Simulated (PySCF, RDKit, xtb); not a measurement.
# Solving CH3SSi−, step by step

Task: start from the formula CH3SSi− (charge -1), draw up candidate structures, narrow them down in stages, and characterise the one that lies lowest at 298.15 K.

The funnel: GFN2-xTB relaxations, single points with a density functional, relaxations at PBE0-D3(BJ)/def2-SVPD, harmonic vibrations (at GFN2-xTB), and a last energy at a higher level. All values are calculated.

2 further runs of the same task are left out: 2 set aside as unsound or not needed.

**1. Possible bonding patterns**

All bonding patterns within simple valence rules are listed by program: one Lewis structure each, at most two rings and one unusual centre or charged pair. O–O, O–halogen and N–halogen bonds and N–N–N chains are not drawn. That gives 27 candidates.

c030 [C-]#S[SiH3]; c078 C1=[SH][SiH-]1; c111 C=[SiH][S-]; c117 [C-]1=[SH][SiH2]1; c122 C1[Si-]=[SH]1; c151 [CH-]1[SiH2]S1; c215 C#[SH]=[SiH-]; c217 [SiH2]=[C-]S; c236 [CH][SiH2][S-] (triplet); c250 [C-]#[SiH-][SH2+]; c268 CS#[Si-]; c275 [SiH-]=[C-][SH2+]; c319 C1[SiH-]S1; c324 [SiH]C[S-] (triplet); c341 C[Si-]=S; c384 [SiH3][C-]=S; c507 C=[Si-]S; c520 [SiH-]=CS; c521 [C-]#[SH]=[SiH2]; c561 [CH-]=[Si-][SH2+]; c718 C=[SH]#[Si-]; c745 C#S[SiH2-]; c815 C=S=[SiH-]; c854 [SiH2]=C[S-]; c894 [CH-]=[SiH]S; c962 [SiH]C[S-]; c999 [CH][SiH2][S-].

Candidates are built by distance geometry, with a force field where one applies, in up to four conformers (letters a to d). 16 starts with atoms placed at random are added, to find patterns that the rules miss.

**2. Cheap relaxation of all starts**

All 45 starts are relaxed the same way. One of them, c894a (enumerated, embedded by distance geometry and MMFF94), in full:

File start.xyz:

```xyz
6
c894a
C      1.280053     1.571362    -0.650439
S      0.162406     2.887296     2.085447
Si    -0.313914     1.838918     0.251987
H      2.194350     1.421128    -1.130486
H     -0.910762     0.528064     0.615958
H      1.077539     1.980250     2.495103
```

Run with:

```console
$ xtb start.xyz --gfn 2 --opt --chrg -1
```

Output, cut to the lines that bear on the results:

```text
* xtb version 6.7.1
[...]
          :  # basis functions                  27          :
[...]
          :  # electrons                        18          :
[...]
          :  Hamiltonian                  GFN2-xTB          :
[...]
          :  net charge                         -1          :
          :  unpaired electrons                  0          :
[...]
   *** convergence criteria satisfied after 15 iterations ***
[...]
   *** GEOMETRY OPTIMIZATION CONVERGED AFTER 34 ITERATIONS ***
[...]
   *** convergence criteria satisfied after 3 iterations ***
[...]
         ::                     SUMMARY                     ::
         :::::::::::::::::::::::::::::::::::::::::::::::::::::
         :: total energy              -8.737249686000 Eh    ::
         :: gradient norm              0.000204322883 Eh/a0 ::
         :: HOMO-LUMO gap              2.734227444559 eV    ::
         ::.................................................::
         :: SCC energy                -8.813546508792 Eh    ::
         :: -> isotropic ES            0.133639345234 Eh    ::
         :: -> anisotropic ES          0.002416912851 Eh    ::
         :: -> anisotropic XC         -0.011054110140 Eh    ::
         :: -> dispersion             -0.004428756209 Eh    ::
         :: repulsion energy           0.076296822792 Eh    ::
         :: add. restraining           0.000000000000 Eh    ::
         :: total charge              -1.000000000000 e     ::
         :::::::::::::::::::::::::::::::::::::::::::::::::::::
[...]
         9        2.0000           -0.1017261              -2.7681 (HOMO)
        10                         -0.0012451              -0.0339 (LUMO)
[...]
          | TOTAL ENERGY               -8.737249686000 Eh   |
          | GRADIENT NORM               0.000204322883 Eh/α |
          | HOMO-LUMO GAP               2.734227444559 eV   |
           -------------------------------------------------
[...]
```

**3. What the search left**

44 of the 45 relaxations converged; the search merged 18 into others by its test of bonds and energy. 26 distinct structures remain, the lowest 22 here:

```tsv
label	start	SMILES after	spin	energy (kcal/mol)	note
c111a	drawn and random	C=[SiH][S-]	singlet	0.0	
c341a	drawn	C[Si-]=S	singlet	5.9	
c962a	drawn and random	C1[SiH-]S1	singlet	26.2	bonds changed
c999a	drawn	[CH-]1[SiH2]S1	singlet	31.8	bonds changed
c118	random and drawn	[SiH2]=C[S-]	singlet	32.7	
c384a	drawn	[SiH3][C-]=S	singlet	43.3	
c507a	drawn	C=[Si-]S	singlet	44.6	
c894a	drawn and random	[CH-]=[SiH]S	singlet	58.7	
c815a	drawn and random	[CH2][S][SiH] ‡	singlet	65.1	
c236a	drawn	[CH][SiH2][S-]	triplet	67.1	
c217a	drawn	[SiH2]=[C-]S	singlet	69.0	
c268a	drawn	[CH3].[Si][S] ‡	singlet	70.6	loosely bound
c440	random	[SiH2]=[C-]S	singlet	72.0	
c078a	drawn	[SiH-]=CS	singlet	74.5	bonds changed
c745a	drawn	C#S[SiH2-]	singlet	74.7	
c324a	drawn	[SiH]C[S-]	triplet	74.8	
c237	random	[SiH-]=CS	singlet	76.3	
c520a	drawn	[SiH-]=CS	singlet	76.7	
c117a	drawn	[C]1[SiH2][SH]1 ‡	singlet	87.7	
c521a	drawn	[C-]#S[SiH3]	singlet	91.5	bonds changed
c365	random	[CH][S].[SiH2] ‡	singlet	92.6	loosely bound
c030a	drawn	[C][S].[SiH3] ‡	singlet	93.7	loosely bound
```

‡ marks the bonded skeleton alone, with all bonds drawn single: no Lewis structure was assigned that passes a check against the bond lengths.

GFN2-xTB has no spin polarisation, so it can't rank spin states and is rough for open shells.

**4. Second filter: single points**

A choice of the minima (the low ones first, few conformers of a pattern, up to a cap) and the lowest that fell apart get a single point at r2SCAN-D4/def2-SVPD on the tight-binding geometry, and one at HF/STO-3G for comparison. Some singlets are also tried as triplets at the same geometry (label ending in t). The first, c111a:

File input.xyz:

```xyz
6
CH3SSi
C      0.250736     0.977703     1.262528
S      2.581150     2.724730    -0.635905
Si     0.772497     2.237706     0.149715
H      0.930244     0.252486     1.683984
H     -0.778416     0.867193     1.574575
H     -0.318242     3.123580    -0.311309
```

File run.py:

```python
# C=[SiH][S-]
from pyscf import gto, dft

molecule = gto.M(
    atom='input.xyz',
    max_memory=3720,
    verbose=3,
    basis='def2-svpd',
    charge=-1,
)

calc0 = dft.RKS(molecule)
calc0.xc = 'r2scan'
calc0 = calc0.density_fit(auxbasis='def2-universal-jkfit')
calc0.grids.level = 3
calc0.disp = 'd4'
calc0.max_cycle = 100
calc0.conv_tol = 1e-09
calc0.kernel()
if not calc0.converged:
    calc0 = calc0.newton().run(calc0.mo_coeff, calc0.mo_occ)

etot = calc0.e_tot
print(f'total energy: {etot:.8f} hartree')
```

Run with:

```console
$ OMP_NUM_THREADS=2 python run.py
```

Output:

```text
converged SCF energy = -727.333304234493
total energy: -727.33330423 hartree
```

Run time: 8.7 s. Hardware: 2 threads of Intel Xeon Platinum 8175M at 2.50GHz (Skylake/Cascade Lake), shared host; peak memory 0.41 GiB.

Relative energies in kcal/mol, each column from its lowest structure that stays in one piece:

```tsv
label	SMILES	spin	GFN2-xTB	HF/STO-3G	r2SCAN-D4/def2-SVPD
c341a	C[Si-]=S	singlet	5.9	9.2	0.0
c111a	C=[SiH][S-]	singlet	0.0	31.9	1.7
c962a	C1[SiH-]S1	singlet	26.2	0.0	23.3
c341at	C[Si-]=S	triplet	–	–	28.6
c999a	[CH-]1[SiH2]S1	singlet	31.8	60.8	57.4
c111at	C=[SiH][S-]	triplet	–	–	65.8
c962at	C1[SiH-]S1	triplet	–	–	85.2
c376	[C][S].[SiH3] ‡	singlet	97.6	126.8	124.5
```

‡ marks the bonded skeleton alone, with all bonds drawn single: no Lewis structure was assigned that passes a check against the bond lengths.

**5. Relaxing the best candidates**

3 candidates are relaxed at PBE0-D3(BJ)/def2-SVPD (chosen among the lowest in one piece). The first, c341a:

File calc.py:

```python
from pyscf import gto, dft
from pyscf.geomopt.geometric_solver import kernel as optimise

molecule = gto.M(
    atom=[
    ('C', (0.369570, 1.382954, 1.120685)),
    ('S', (1.470805, 3.307167, -1.217038)),
    ('Si', (0.708589, 1.442359, -0.785031)),
    ('H', (1.287711, 1.524511, 1.698697)),
    ('H', (-0.336331, 2.158155, 1.433126)),
    ('H', (-0.055395, 0.418302, 1.420007)),
],
    basis='def2-svpd',
    max_memory=3720,
    spin=0,
    verbose=3,
    charge=-1,
)

mf = dft.RKS(molecule)
mf.xc = 'pbe0'
mf = mf.density_fit(auxbasis='def2-universal-jkfit')
mf.max_cycle = 100
mf.conv_tol = 1e-09
mf.disp = 'd3bj'
mf.grids.level = 3
converged, mol_eq = optimise(mf, maxsteps=120, convergence_set='GAU')
print('converged:', converged)
print(mol_eq.tostring())

mf.reset(mol_eq)
molecule = mol_eq
mf.kernel()
if not mf.converged:
    mf = mf.newton().run(mf.mo_coeff, mf.mo_occ)
e_final = mf.e_tot
print('Final energy', e_final)
```

Run with:

```console
$ OMP_NUM_THREADS=2 python calc.py
```

Output:

```text
#|     Arguments passed to driver run_optimizer():      |#
convergence_set           GAU
maxiter                   120
----------------------------------------------------------
Custom engine selected.
Bonds will be generated from interatomic distances less than 1.20 times sum of covalent radii
18 internal coordinates being used (instead of 18 Cartesians)
Internal coordinate system (atoms numbered from 1):
Distance 1-3
Distance 1-4
Distance 1-5
Distance 1-6
Distance 2-3
Angle 3-1-4
Angle 3-1-5
Angle 3-1-6
Angle 4-1-5
Angle 4-1-6
Angle 5-1-6
Angle 1-3-2
Dihedral 4-1-3-2
Dihedral 5-1-3-2
Dihedral 6-1-3-2
Translation-X 1-6
Translation-Y 1-6
Translation-Z 1-6
Rotation-A 1-6
Rotation-B 1-6
Rotation-C 1-6
> ===== Optimization Info: ====
> Job type: Energy minimization
> Maximum number of optimization cycles: 120
> Initial / maximum trust radius (Angstrom): 0.100 / 0.300
> Convergence Criteria:
> Will converge when all 5 criteria are reached:
>  |Delta-E| < 1.00e-06
>  RMS-Grad  < 3.00e-04
>  Max-Grad  < 4.50e-04
>  RMS-Disp  < 1.20e-03
>  Max-Disp  < 1.80e-03
> === End Optimization Info ===

Geometry optimization cycle 1
Cartesian coordinates (Angstrom)
 Atom        New coordinates             dX        dY        dZ
   C   0.369570   1.382954   1.120685    0.000000 -0.000000  0.000000
   S   1.470805   3.307167  -1.217038    0.000000  0.000000  0.000000
  Si   0.708589   1.442359  -0.785031    0.000000  0.000000  0.000000
   H   1.287711   1.524511   1.698697    0.000000  0.000000  0.000000
   H  -0.336331   2.158155   1.433126    0.000000  0.000000  0.000000
   H  -0.055395   0.418302   1.420007    0.000000  0.000000 -0.000000

WARN: Mole.unit (angstrom) is changed to Bohr

converged SCF energy = -727.108144886832
--------------- DFRKS_Scanner gradients ---------------
         x                y                z
0 C     0.0008183223     0.0011933232    -0.0009873760
1 S     0.0004029319    -0.0002700712    -0.0030205461
2 Si    -0.0003549626     0.0026514004     0.0078035435
3 H    -0.0064119519    -0.0028075596    -0.0026164754
4 H     0.0032905265    -0.0066856365    -0.0010320844
5 H     0.0022519094     0.0059183270    -0.0001560128
----------------------------------------------
cycle 1: E = -727.108144887  dE = -727.108  norm(grad) = 0.0152654
Step    0 : Gradient = 6.232e-03/8.249e-03 (rms/max) Energy = -727.1081448868
Hessian Eigenvalues: 2.30000e-02 5.00000e-02 5.00000e-02 ... 3.41527e-01 3.43398e-01 3.43536e-01

Geometry optimization cycle 2
Cartesian coordinates (Angstrom)
 Atom        New coordinates             dX        dY        dZ
   C   0.369022   1.380253   1.115891   -0.000548 -0.002701 -0.004794
   S   1.460038   3.300723  -1.165633   -0.010767 -0.006444  0.051405
  Si   0.703774   1.419478  -0.805110   -0.004815 -0.022881 -0.020079
   H   1.303694   1.541960   1.682906    0.015983  0.017449 -0.015791
   H  -0.331706   2.180600   1.415081    0.004625  0.022445 -0.018045
   H  -0.059668   0.410449   1.427880   -0.004273 -0.007853  0.007873
converged SCF energy = -727.108848589293
--------------- DFRKS_Scanner gradients ---------------
         x                y                z
0 C     0.0011640319     0.0014963041    -0.0029601805
1 S    -0.0002566701    -0.0007800580    -0.0002221676
2 Si    -0.0002586742     0.0002066665     0.0018406870
3 H    -0.0000005805    -0.0005235537     0.0009593924
4 H    -0.0006623053    -0.0002771369     0.0008750821
5 H     0.0000099328    -0.0001165957    -0.0004966371
----------------------------------------------
cycle 2: E = -727.108848589  dE = -0.000703702  norm(grad) = 0.00439479
Step    1 : Displace = 3.050e-02/5.278e-02 (rms/max) Trust = 1.000e-01 (=) Grad = 1.794e-03/3.515e-03 (rms/max) E (change) = -727.1088485893 (-7.037e-04) Quality = 1.129
Hessian Eigenvalues: 2.30000e-02 4.99996e-02 5.00000e-02 ... 3.41521e-01 3.43463e-01 3.77839e-01

Geometry optimization cycle 3
Cartesian coordinates (Angstrom)
 Atom        New coordinates             dX        dY        dZ
   C   0.366637   1.374503   1.115962   -0.002385 -0.005750  0.000071
   S   1.458684   3.302814  -1.150276   -0.001354  0.002092  0.015357
  Si   0.703662   1.415308  -0.811569   -0.000112 -0.004170 -0.006459
   H   1.306265   1.546876   1.671712    0.002571  0.004917 -0.011194
   H  -0.327126   2.185003   1.403923    0.004580  0.004403 -0.011158
   H  -0.062641   0.408547   1.441585   -0.002973 -0.001901  0.013705
converged SCF energy = -727.108928626836
--------------- DFRKS_Scanner gradients ---------------
         x                y                z
0 C     0.0006197478     0.0010564107    -0.0011343872
1 S    -0.0000886719    -0.0002138339     0.0000168286
2 Si    -0.0001341341    -0.0002727524     0.0001031609
3 H     0.0002473503    -0.0000287248     0.0006716533
4 H    -0.0003904455     0.0002222032     0.0005705536
5 H    -0.0002581909    -0.0007573820    -0.0002284493
----------------------------------------------
cycle 3: E = -727.108928627  dE = -8.00375e-05  norm(grad) = 0.00216259
Step    2 : Displace = 1.198e-02/1.570e-02 (rms/max) Trust = 1.414e-01 (+) Grad = 8.829e-04/1.669e-03 (rms/max) E (change) = -727.1089286268 (-8.004e-05) Quality = 1.347
Hessian Eigenvalues: 2.30001e-02 4.99634e-02 5.00000e-02 ... 3.43460e-01 3.45232e-01 3.77436e-01

Geometry optimization cycle 4
Cartesian coordinates (Angstrom)
 Atom        New coordinates             dX        dY        dZ
   C   0.364742   1.369796   1.115846   -0.001895 -0.004707 -0.000116
   S   1.458256   3.304355  -1.140296   -0.000428  0.001541  0.009980
  Si   0.703781   1.413607  -0.813671    0.000119 -0.001702 -0.002102
   H   1.307783   1.548961   1.662179    0.001518  0.002085 -0.009534
   H  -0.324160   2.186692   1.394385    0.002966  0.001689 -0.009537
   H  -0.064439   0.409003   1.453028   -0.001798  0.000456  0.011443
converged SCF energy = -727.10894989965
--------------- DFRKS_Scanner gradients ---------------
         x                y                z
0 C     0.0000407234     0.0001949305     0.0001638747
1 S     0.0000216070     0.0000865963     0.0000173986
2 Si    -0.0000232349    -0.0002001676    -0.0003343853
3 H     0.0000625355     0.0000714412     0.0001251839
4 H    -0.0000255915     0.0001089475     0.0001053974
5 H    -0.0000801757    -0.0002560164    -0.0000762383
----------------------------------------------
cycle 4: E = -727.1089499  dE = -2.12728e-05  norm(grad) = 0.000594393
Step    3 : Displace = 8.841e-03/1.134e-02 (rms/max) Trust = 2.000e-01 (+) Grad = 2.427e-04/3.904e-04 (rms/max) E (change) = -727.1089498997 (-2.127e-05) Quality = 1.094
Hessian Eigenvalues: 2.29998e-02 4.97295e-02 5.00000e-02 ... 3.43457e-01 3.44295e-01 3.65783e-01

Geometry optimization cycle 5
Cartesian coordinates (Angstrom)
 Atom        New coordinates             dX        dY        dZ
   C   0.364517   1.369132   1.115535   -0.000224 -0.000664 -0.000311
   S   1.458422   3.304166  -1.138919    0.000166 -0.000189  0.001377
  Si   0.703824   1.413441  -0.813158    0.000043 -0.000166  0.000513
   H   1.308054   1.548939   1.660413    0.000271 -0.000022 -0.001766
   H  -0.323884   2.186722   1.392524    0.000276  0.000030 -0.001862
   H  -0.064648   0.409572   1.455003   -0.000209  0.000569  0.001975
converged SCF energy = -727.108950979818
--------------- DFRKS_Scanner gradients ---------------
         x                y                z
0 C    -0.0000236769     0.0000148631     0.0001615484
1 S     0.0000079608     0.0000422972     0.0000009189
2 Si    -0.0000007893    -0.0000513184    -0.0001241015
3 H     0.0000007452     0.0000181928     0.0000003751
4 H     0.0000141118     0.0000136899     0.0000008544
5 H    -0.0000024081    -0.0000320123    -0.0000382100
----------------------------------------------
cycle 5: E = -727.10895098  dE = -1.08017e-06  norm(grad) = 0.000223557
Step    4 : Displace = 1.496e-03/1.914e-03 (rms/max) Trust = 2.828e-01 (+) Grad = 9.127e-05/1.639e-04 (rms/max) E (change) = -727.1089509798 (-1.080e-06) Quality = 1.141
Hessian Eigenvalues: 2.29886e-02 4.82475e-02 4.99995e-02 ... 3.43461e-01 3.44264e-01 3.72509e-01

Geometry optimization cycle 6
Cartesian coordinates (Angstrom)
 Atom        New coordinates             dX        dY        dZ
   C   0.364513   1.369072   1.115328   -0.000005 -0.000060 -0.000208
   S   1.458732   3.303724  -1.138799    0.000310 -0.000443  0.000121
  Si   0.703873   1.413229  -0.812871    0.000049 -0.000211  0.000287
   H   1.308094   1.548889   1.660093    0.000040 -0.000050 -0.000319
   H  -0.323856   2.186750   1.392087    0.000028  0.000029 -0.000437
   H  -0.064731   0.409830   1.455447   -0.000083  0.000258  0.000443
converged SCF energy = -727.108951074228
--------------- DFRKS_Scanner gradients ---------------
         x                y                z
0 C    -0.0000092839    -0.0000032978     0.0000485957
1 S    -0.0000060538     0.0000036548    -0.0000000277
2 Si     0.0000033720     0.0000083844    -0.0000112481
3 H    -0.0000031491    -0.0000027642    -0.0000126173
4 H     0.0000045177    -0.0000064764    -0.0000102158
5 H     0.0000065923     0.0000062328    -0.0000131040
----------------------------------------------
cycle 6: E = -727.108951074  dE = -9.44098e-08  norm(grad) = 5.75699e-05
Step    5 : Displace = 3.144e-04/3.672e-04 (rms/max) Trust = 3.000e-01 (+) Grad = 2.350e-05/4.958e-05 (rms/max) E (change) = -727.1089510742 (-9.441e-08) Quality = 0.990
Hessian Eigenvalues: 2.29886e-02 4.82475e-02 4.99995e-02 ... 3.43461e-01 3.44264e-01 3.72509e-01
Converged! =D

converged: True
C           0.36451263        1.36907198        1.11532762
S           1.45873232        3.30372364       -1.13879877
Si          0.70387297        1.41322947       -0.81287120
H           1.30809367        1.54888895        1.66009309
H          -0.32385560        2.18675025        1.39208670
H          -0.06473109        0.40982965        1.45544660
converged SCF energy = -727.108951074459
Final energy -727.1089510744595
```

Wall time 32 s (2 threads of Intel Xeon Platinum 8175M at 2.50GHz (Skylake/Cascade Lake), shared host); peak memory 0.93 GiB.

Energy change by step (eV): 0.0000, -0.0191, -0.0213, -0.0219, -0.0219, -0.0219.

After the run. Bond lengths: C1–Si3 1.958 Å, S2–Si3 2.062 Å, C1–H4 1.104 Å, C1–H5 1.104 Å, C1–H6 1.105 Å. Angles: C1–Si3–S2 103.9°, Si3–C1–H4 109.5°, Si3–C1–H5 109.8°, Si3–C1–H6 113.0°, H4–C1–H5 106.8°, H4–C1–H6 108.8°, H5–C1–H6 108.9°.

**6. The relaxed candidates**

```tsv
label	spin	r2SCAN-D4/def2-SVPD (kcal/mol)	PBE0-D3(BJ)/def2-SVPD, relaxed (kcal/mol)	time
c341a	singlet	0.0	0.0	32 s
c111a	singlet	1.7	4.0	33 s
c962a	singlet	23.3	21.7	32 s
```

c341a: Bond lengths: C1–Si3 1.958 Å, S2–Si3 2.062 Å, C1–H4 1.104 Å, C1–H5 1.104 Å, C1–H6 1.105 Å. Angles: C1–Si3–S2 103.9°, Si3–C1–H4 109.5°, Si3–C1–H5 109.8°, Si3–C1–H6 113.0°, H4–C1–H5 106.8°, H4–C1–H6 108.8°, H5–C1–H6 108.9°.

c111a: Bond lengths: C1–Si3 1.733 Å, S2–Si3 2.031 Å, C1–H4 1.094 Å, C1–H5 1.095 Å, Si3–H6 1.509 Å. Angles: C1–Si3–S2 133.3°, C1–Si3–H6 110.5°, S2–Si3–H6 116.2°, Si3–C1–H4 124.5°, Si3–C1–H5 119.4°, H4–C1–H5 116.1°.

c962a: Bond lengths: C1–S2 1.836 Å, C1–Si3 1.935 Å, S2–Si3 2.276 Å, Si3–H4 1.555 Å, C1–H5 1.098 Å, C1–H6 1.098 Å. Angles: C1–S2–Si3 54.9°, S2–C1–Si3 74.2°, C1–Si3–S2 50.9°, S2–C1–H5 112.6°, S2–C1–H6 113.0°, Si3–C1–H5 118.8°, Si3–C1–H6 120.3°, C1–Si3–H4 95.0°, S2–Si3–H4 96.6°, H5–C1–H6 112.1°.

**7. Vibrations and thermal terms**

The lowest few go on as finalists. In this search the thermal terms come from GFN2-xTB at its own nearest minimum. The first, c341a:

File start.xyz:

```xyz
6
c341a
C      0.364513     1.369072     1.115328
S      1.458732     3.303724    -1.138799
Si     0.703873     1.413229    -0.812871
H      1.308094     1.548889     1.660093
H     -0.323856     2.186750     1.392087
H     -0.064731     0.409830     1.455447
```

Run with:

```console
$ xtb start.xyz --gfn 2 --ohess tight --chrg -1
```

Output, cut to the lines that bear on the results:

```text
[...]
         ::                     SUMMARY                     ::
         :::::::::::::::::::::::::::::::::::::::::::::::::::::
         :: total energy              -8.821413697276 Eh    ::
         :: gradient norm              0.000415211983 Eh/a0 ::
         :: HOMO-LUMO gap              1.955341387685 eV    ::
         ::.................................................::
         :: SCC energy                -8.894875834413 Eh    ::
         :: -> isotropic ES            0.138732645189 Eh    ::
         :: -> anisotropic ES         -0.001531276283 Eh    ::
         :: -> anisotropic XC         -0.006828761468 Eh    ::
         :: -> dispersion             -0.004068303541 Eh    ::
         :: repulsion energy           0.073462137137 Eh    ::
         :: add. restraining           0.000000000000 Eh    ::
         :: total charge              -1.000000000000 e     ::
         :::::::::::::::::::::::::::::::::::::::::::::::::::::
[...]
          | TOTAL ENERGY               -8.821413697276 Eh   |
          | TOTAL ENTHALPY             -8.779814096525 Eh   |
          | TOTAL FREE ENERGY          -8.811605161219 Eh   |
          | GRADIENT NORM               0.000415239397 Eh/α |
[...]
```

**8. Thermal terms of the finalists**

As xtb prints them, at 298.15 K, with its own treatment of low modes:

```tsv
label	SMILES	spin	lowest mode (cm⁻¹)	zero-point (kcal/mol)	G − E (kcal/mol)
c341a	C[Si-]=S	singlet	75i	23.1	6.2
c111a	C=[SiH][S-]	singlet	171	20.2	2.9
c962a	C1[SiH-]S1	singlet	356	21.3	4.7
```

c341a keeps an imaginary mode, so the thermal terms were not taken at a true minimum.

(Part 1 of 2 ends here.)
